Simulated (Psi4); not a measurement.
**HCl (SMILES Cl) at HF/cc-pVDZ**

Aim: the vertical electron affinity of HCl at HF/cc-pVDZ, from 2 runs. 

Program for the calculation: Psi4 1.11.

## (1) The system as given

The species is HCl (2 atoms), meant as a singlet with charge 0. As SMILES, `Cl`. The coordinates come from a PBE0-D4/def2-TZVP relaxation.

Bond lengths: Cl1–H2 1.279 Å.

## (2) The energy at HF/cc-pVDZ

clh.py reads:

```python
import psi4

psi4.set_memory('1600 MB')
psi4.set_num_threads(1)
psi4.set_output_file('psi4.out', False)

molecule = psi4.geometry("""
Cl     1.03179046    -0.33731611     0.53063510
H     -1.03179046     0.33731611    -0.53063510
units bohr
symmetry c1
""")

options = {'basis': 'cc-pVDZ', 'puream': True, 'scf_type': 'pk'}
psi4.set_options(options)

result = psi4.energy("hf", molecule=molecule)
print(f'total energy {result:.8f} hartree = {result * 27.211386:.5f} eV')
```

The run is started by

```sh
python clh.py
```

psi4.out:

```text
Psi4 1.11 release

   => Loading Basis Set <=

    Name: CC-PVDZ
    Role: ORBITAL
    Keyword: BASIS

         ---------------------------------------------------------
                                   SCF
                              RHF Reference
                        1 Threads,   1525 MiB Core
         ---------------------------------------------------------

  ==> Geometry <==

    Molecular point group: c1
    Full point group: C_inf_v

    Geometry (in Bohr), charge = 0, multiplicity = 1:

       Center              X                  Y                   Z               Mass
    ------------   -----------------  -----------------  -----------------  -----------------
         CL           0.000000000000     0.000000000000     0.067695947906    34.968852682000
         H           -0.000000000000    -0.000000000000    -2.348869648775     1.007825032230

  Running in c1 symmetry.

  Rotational constants: A = ************  B =     10.52329  C =     10.52329 [cm^-1]
  Rotational constants: A = ************  B = 315480.33126  C = 315480.33126 [MHz]
  Nuclear repulsion =    7.034776967508856

  Charge       = 0
  Multiplicity = 1
  Electrons    = 18
  Nalpha       = 9
  Nbeta        = 9

  ==> Algorithm <==

  SCF Algorithm Type is PK.
  DIIS enabled.
  MOM disabled.
  Fractional occupation disabled.
  Guess Type is SAD.
  Energy threshold   = 1.00e-06
  Density threshold  = 1.00e-06
  Integral threshold = 1.00e-12

  ==> Primary Basis <==

  Basis Set: CC-PVDZ
    Blend: CC-PVDZ
    Number of shells: 11
    Number of basis functions: 23
    Number of Cartesian functions: 24
    Spherical Harmonics?: true
    Max angular momentum: 2

  ==> Integral Setup <==

  Using in-core PK algorithm.
   Calculation information:
      Number of atoms:                   2
      Number of AO shells:              11
      Number of primitives:             55
      Number of atomic orbitals:        24
      Number of basis functions:        23

      Integral cutoff                 1.00e-12
      Number of threads:                 1

  Performing in-core PK
  Using 76452 doubles for integral storage.
  We computed 2211 shell quartets total.
  Whereas there are 2211 unique shell quartets.

  ==> DiskJK: Disk-Based J/K Matrices <==

    J tasked:                  Yes
    K tasked:                  Yes
    wK tasked:                  No
    Memory [MiB]:             1144
    Schwarz Cutoff:          1E-12

  Minimum eigenvalue in the overlap matrix is 4.5896750424E-02.
  Reciprocal condition number of the overlap matrix is 1.5699162913E-02.
    Using symmetric orthogonalization.

  ==> Pre-Iterations <==

  SCF Guess: Superposition of Atomic Densities via on-the-fly atomic UHF (no occupation information).

   -------------------------
    Irrep   Nso     Nmo
   -------------------------
     A         23      23
   -------------------------
    Total      23      23
   -------------------------

  ==> Iterations <==

                        Total Energy        Delta E     RMS |[F,P]|

   @RHF iter SAD:  -459.92364602642982   -4.59924e+02   0.00000e+00
   @RHF iter   1:  -460.06928999901208   -1.45644e-01   7.06690e-03 ADIIS/DIIS
   @RHF iter   2:  -460.08761964602900   -1.83296e-02   2.33653e-03 ADIIS/DIIS
   @RHF iter   3:  -460.08926469800565   -1.64505e-03   5.16252e-04 ADIIS/DIIS
   @RHF iter   4:  -460.08944276980225   -1.78072e-04   9.18645e-05 DIIS
   @RHF iter   5:  -460.08944844522216   -5.67542e-06   1.10377e-05 DIIS
   @RHF iter   6:  -460.08944851326885   -6.80467e-08   2.37568e-06 DIIS
   @RHF iter   7:  -460.08944851667763   -3.40879e-09   4.09392e-07 DIIS
  Energy and wave function converged.

  ==> Post-Iterations <==

    Orbital Energies [Eh]
    ---------------------

    Doubly Occupied:

       1A   -104.843428     2A    -10.568782     3A     -8.036737
       4A     -8.033009     5A     -8.033009     6A     -1.112840
       7A     -0.619862     8A     -0.471364     9A     -0.471364

    Virtual:

      10A      0.147971    11A      0.494966    12A      0.751058
      13A      0.751058    14A      0.755979    15A      0.879749
      16A      0.879749    17A      0.969496    18A      0.981189
      19A      0.981189    20A      1.347342    21A      1.705167
      22A      1.705167    23A      2.417187

    Final Occupation by Irrep:
              A
    DOCC [     9 ]
    NA   [     9 ]
    NB   [     9 ]

  @RHF Final Energy:  -460.08944851667763

   => Energetics <=

    Nuclear Repulsion Energy =              7.0347769675088561
    One-Electron Energy =                -649.8676731607223473
    Two-Electron Energy =                 182.7434476765358795
    Total Energy =                       -460.0894485166776349

Computation Completed

Properties will be evaluated at   0.000000,   0.000000,   0.000000 [a0]

Properties computed using the SCF density matrix

 Multipole Moments:

 ------------------------------------------------------------------------------------
     Multipole            Electronic (a.u.)      Nuclear  (a.u.)        Total (a.u.)
 ------------------------------------------------------------------------------------

 L = 1.  Multiply by 2.5417464519 to convert [e a0] to [Debye]
 Dipole X            :          0.0000000           -0.0000000            0.0000000
 Dipole Y            :         -0.0000000           -0.0000000           -0.0000000
 Dipole Z            :          0.6396526           -1.1980385           -0.5583859
 Magnitude           :                                                    0.5583859

 ------------------------------------------------------------------------------------

	total time  =          1 seconds =       0.02 minutes
```

Standard output:

```text
total energy -460.08944852 hartree = -12519.67158 eV
```

It took 2.9 s on 1 thread of AMD EPYC 7B13 (Zen 3), shared host; peak memory 0.26 GiB.

## (3) The doublet anion at the same level

calc.py reads:

```python
import psi4

psi4.set_memory(1600000000)
psi4.set_num_threads(1)
psi4.set_output_file('run.log', False)

geom = psi4.geometry("""
-1 2
Cl     1.03179046    -0.33731611     0.53063510
H     -1.03179046     0.33731611    -0.53063510
units bohr
symmetry c1
""")

options = {'basis': 'cc-pVDZ', 'reference': 'uhf', 'puream': True, 'scf_type': 'pk', 'maxiter': 100}
psi4.set_options(options)

result = psi4.energy('scf')
print(f'scf energy: {result:.10f} Eh')
```

The run is started by

```sh
python calc.py
```

run.log:

```text
h
    h
    h

    -----------------------------------------------------------------------

    Memory:     1.5 GiB
    Threads:    1
                ecpint, einsums, f̶o̶r̶t̶e̶, gauxc, gcp, g̶d̶m̶a̶, geometric, g̶p̶u̶_̶d̶f̶c̶c̶,
                i̶n̶t̶e̶g̶r̶a̶t̶o̶r̶x̶x̶, i̶p̶i̶, libefp, m̶d̶i̶, m̶p̶2̶d̶, m̶r̶c̶c̶, ooo,
                o̶p̶e̶n̶f̶e̶r̶m̶i̶o̶n̶p̶s̶i̶4̶, pcmsolver, p̶s̶i̶4̶f̶o̶c̶k̶c̶i̶, p̶s̶i̶x̶a̶s̶,
                p̶y̶e̶i̶n̶s̶u̶m̶s̶, r̶e̶s̶p̶, s̶i̶m̶i̶n̶t̶, s̶n̶s̶m̶p̶2̶,
                v̶2̶r̶d̶m̶_̶c̶a̶s̶s̶c̶f̶

   => Loading Basis Set <=

    Name: CC-PVDZ
    Role: ORBITAL
    Keyword: BASIS

         ---------------------------------------------------------
                                   SCF
                              UHF Reference
                        1 Threads,   1525 MiB Core
         ---------------------------------------------------------

  ==> Geometry <==

    Molecular point group: c1
    Full point group: C_inf_v

    Geometry (in Bohr), charge = -1, multiplicity = 2:

       Center              X                  Y                   Z               Mass
    ------------   -----------------  -----------------  -----------------  -----------------
         CL           0.000000000000     0.000000000000     0.067695947906    34.968852682000
         H           -0.000000000000    -0.000000000000    -2.348869648775     1.007825032230

  Running in c1 symmetry.

  Rotational constants: A = ************  B =     10.52329  C =     10.52329 [cm^-1]
  Rotational constants: A = ************  B = 315480.33126  C = 315480.33126 [MHz]
  Nuclear repulsion =    7.034776967508856

  Charge       = -1
  Multiplicity = 2
  Electrons    = 19
  Nalpha       = 10
  Nbeta        = 9

  ==> Algorithm <==

  SCF Algorithm Type is PK.
  DIIS enabled.
  MOM disabled.
  Fractional occupation disabled.
  Guess Type is SAD.
  Energy threshold   = 1.00e-06
  Density threshold  = 1.00e-06
  Integral threshold = 1.00e-12

  ==> Primary Basis <==

  Basis Set: CC-PVDZ
    Blend: CC-PVDZ
    Number of shells: 11
    Number of basis functions: 23
    Number of Cartesian functions: 24
    Spherical Harmonics?: true
    Max angular momentum: 2

  ==> Integral Setup <==

  Using in-core PK algorithm.
   Calculation information:
      Number of atoms:                   2
      Number of AO shells:              11
      Number of primitives:             55
      Number of atomic orbitals:        24
      Number of basis functions:        23

      Integral cutoff                 1.00e-12
      Number of threads:                 1

  Performing in-core PK
  Using 76452 doubles for integral storage.
  We computed 2211 shell quartets total.
  Whereas there are 2211 unique shell quartets.

  ==> DiskJK: Disk-Based J/K Matrices <==

    J tasked:                  Yes
    K tasked:                  Yes
    wK tasked:                  No
    Memory [MiB]:             1144
    Schwarz Cutoff:          1E-12

  Minimum eigenvalue in the overlap matrix is 4.5896750424E-02.
  Reciprocal condition number of the overlap matrix is 1.5699162913E-02.
    Using symmetric orthogonalization.

  ==> Pre-Iterations <==

  SCF Guess: Superposition of Atomic Densities via on-the-fly atomic UHF (no occupation information).

   -------------------------
    Irrep   Nso     Nmo
   -------------------------
     A         23      23
   -------------------------
    Total      23      23
   -------------------------

  ==> Iterations <==

                        Total Energy        Delta E     RMS |[F,P]|

   @UHF iter SAD:  -459.92364602642982   -4.59924e+02   0.00000e+00
   @UHF iter   1:  -459.93078647785990   -7.14045e-03   8.68348e-03 DIIS/ADIIS
   @UHF iter   2:  -459.95473866550708   -2.39522e-02   2.95394e-03 DIIS/ADIIS
   @UHF iter   3:  -459.95721060044946   -2.47193e-03   5.55255e-04 DIIS/ADIIS
   @UHF iter   4:  -459.95748005179934   -2.69451e-04   1.63968e-04 DIIS/ADIIS
   @UHF iter   5:  -459.95751121668133   -3.11649e-05   4.92953e-05 DIIS
   @UHF iter   6:  -459.95751390247710   -2.68580e-06   1.32510e-05 DIIS
   @UHF iter   7:  -459.95751403822470   -1.35748e-07   4.16829e-06 DIIS
   @UHF iter   8:  -459.95751405243652   -1.42118e-08   9.81674e-07 DIIS
  Energy and wave function converged.

  ==> Post-Iterations <==

   @Spin Contamination Metric:   2.616314489E-03
   @S^2 Expected:                7.500000000E-01
   @S^2 Observed:                7.526163145E-01
   @S   Expected:                5.000000000E-01
   @S   Observed:                5.000000000E-01

    Orbital Energies [Eh]
    ---------------------

    Alpha Occupied:

       1A   -104.530052     2A    -10.259760     3A     -7.728900
       4A     -7.722338     5A     -7.722338     6A     -0.831194
       7A     -0.346709     8A     -0.192840     9A     -0.192840
      10A      0.115233

    Alpha Virtual:

      11A      0.773832    12A      1.000960    13A      1.005827
      14A      1.005827    15A      1.178645    16A      1.178645
      17A      1.231921    18A      1.265282    19A      1.265282
      20A      1.627412    21A      2.023699    22A      2.023699
      23A      2.744491

    Beta Occupied:

       1A   -104.525925     2A    -10.253906     3A     -7.719121
       4A     -7.719121     5A     -7.719059     6A     -0.798049
       7A     -0.298115     8A     -0.180397     9A     -0.180397

    Beta Virtual:

      10A      0.471602    11A      0.812389    12A      1.020971
      13A      1.020971    14A      1.033912    15A      1.192136
      16A      1.192136    17A      1.271360    18A      1.273212
      19A      1.273212    20A      1.678119    21A      2.064593
      22A      2.064593    23A      2.783469

    Final Occupation by Irrep:
              A
    DOCC [     9 ]
    SOCC [     1 ]
    NA   [    10 ]
    NB   [     9 ]

  @UHF Final Energy:  -459.95751405243652

   => Energetics <=

    Nuclear Repulsion Energy =              7.0347769675088561
    One-Electron Energy =                -655.1787643498499847
    Two-Electron Energy =                 188.1864733299046293
    Total Energy =                       -459.9575140524365224

  UHF NO Occupations:
  HONO-2 :    8  A 1.9998668
  HONO-1 :    9  A 1.9990167
  HONO-0 :   10  A 1.0000000
  LUNO+0 :   11  A 0.0009833
  LUNO+1 :   12  A 0.0001332
  LUNO+2 :   13  A 0.0000961
  LUNO+3 :   14  A 0.0000961

Computation Completed

Properties will be evaluated at   0.000000,   0.000000,   0.000000 [a0]

Properties computed using the SCF density matrix

 Multipole Moments:

 ------------------------------------------------------------------------------------
     Multipole            Electronic (a.u.)      Nuclear  (a.u.)        Total (a.u.)
 ------------------------------------------------------------------------------------

 L = 1.  Multiply by 2.5417464519 to convert [e a0] to [Debye]
 Dipole X            :          0.0000000           -0.0000000            0.0000000
 Dipole Y            :         -0.0000000           -0.0000000           -0.0000000
 Dipole Z            :          2.4591025           -1.1980385            1.2610639
 Magnitude           :                                                    1.2610639

 ------------------------------------------------------------------------------------

	total time  =          1 seconds =       0.02 minutes
```

The script printed:

```text
scf energy: -459.9575140524 Eh
```

Wall time 2.7 s (1 thread of AMD EPYC 7B13 (Zen 3), shared host); peak memory 0.26 GiB.

## (4) Outcome

At HF/cc-pVDZ:

```
                                         quantity          value
                        singlet HCl: total energy  -460.08945 Eh
                       singlet HCl: dipole moment         1.42 D
                         singlet HCl: HOMO energy      -12.83 eV
                         singlet HCl: LUMO energy        4.03 eV
                       singlet HCl: HOMO–LUMO gap       16.85 eV
                      doublet anion: total energy  -459.95751 Eh
doublet anion: HOMO energy (highest over α and β)        3.14 eV
 doublet anion: LUMO energy (lowest over α and β)       12.83 eV
                              doublet anion: ⟨S²⟩          0.753
vertical electron affinity (to the doublet anion)      -3.590 eV
```

**Reading.** The anion lies 3.59 eV (346 kJ/mol) above the neutral: the electron isn't bound at this level, and such a value depends on the basis. Without diffuse functions anions come out too high. Hartree–Fock misses the correlation that binds many anions. The HOMO (doublet anion) lies at positive energy, 3.14 eV: the electron is unbound at this level or held by a compact basis; values depend on the basis.
